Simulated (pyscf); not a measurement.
6 gas-phase steps of one pattern: four-centre exchange on the singlet surface, F–H + H–Nb or F–H + H–Ta broken and F–Nb + H–H or F–Ta + H–H formed. Single points on ωB97X-D3(BJ)/def2-SVP structures (PySCF, gas phase). Electronic energies in kJ/mol, between the relaxed ends of the descent from the saddle (adducts or complexes of the species named), with the reactant end as zero; ΔE‡ and ΔE at ωB97X-D3(BJ)/def2-TZVP. Rows were drawn at random from the steps of this pattern with a verified saddle, stable references and a bound adduct at one end at least.

| row | step | ΔE | ΔE‡ |
|---|---|---|---|
| 1 | O=NbH(F)–F (SMILES [O]=[NbH]([F])[F]) + HF (SMILES F) -> O=Nb(F)(F)–F (SMILES [O]=[Nb]([F])([F])[F]) + H₂ (SMILES [H][H]) | -143.2 | 13.7 |
| 2 | HF (SMILES F) + F–TaH(F)(F)–F (SMILES [F][TaH]([F])([F])[F]) → F–Ta(F)(F)(F)–F (SMILES [F][Ta]([F])([F])([F])[F]) + H₂ (SMILES [H][H]) | -134.9 | 18.0 |
| 3 | HO–TaH(F)(F)–F (SMILES [OH][TaH]([F])([F])[F]) + HF (SMILES F) → HO–Ta(F)(F)(F)–F (SMILES [OH][Ta]([F])([F])([F])[F]) + H₂ (SMILES [H][H]) | -132.2 | 12.9 |
| 4 | HF (SMILES F) + F–NbH(F)(F)–F (SMILES [F][NbH]([F])([F])[F]) → F–Nb(F)(F)(F)–F (SMILES [F][Nb]([F])([F])([F])[F]) + H₂ (SMILES [H][H]) | -125.6 | 27.8 |
| 5 | HO–NbH(F)(F)–F (SMILES [OH][NbH]([F])([F])[F]) + HF (SMILES F) -> HO–Nb(F)(F)(F)–F (SMILES [OH][Nb]([F])([F])([F])[F]) + H₂ (SMILES [H][H]) | -121.4 | ? |
| 6 | Cl–TaH(Cl)(Cl)–Cl (SMILES [Cl][TaH]([Cl])([Cl])[Cl]) + HF (SMILES F) -> F–Ta(Cl)(Cl)(Cl)–Cl (SMILES [F][Ta]([Cl])([Cl])([Cl])[Cl]) + H₂ (SMILES [H][H]) | -117.1 | 28.5 |

Task: From a straight line through the complete rows, estimate the missing barrier and say how far the line can be trusted.

Result: Over the 5 complete rows the means are -130.6 (ΔE) and 20.2 (ΔE‡); least squares gives b = 0.65 and a = 105.1 kJ/mol, with residuals of 3.5 kJ/mol (root mean square; largest 6.3, row 3). For row 5: 105.1 + 0.65 × (-121.4) = 26.2 kJ/mol. The computed barrier is 22.8 kJ/mol, 3.4 under the line. The scatter is smaller than the spread of the barriers (12.9 to 28.5 kJ/mol), so the line catches the trend, but with only 5 rows an estimate can be trusted to no better than several kJ/mol. Each barrier is that of the saddle found. Elements past Kr carry the def2 core potentials, without spin-orbit coupling.
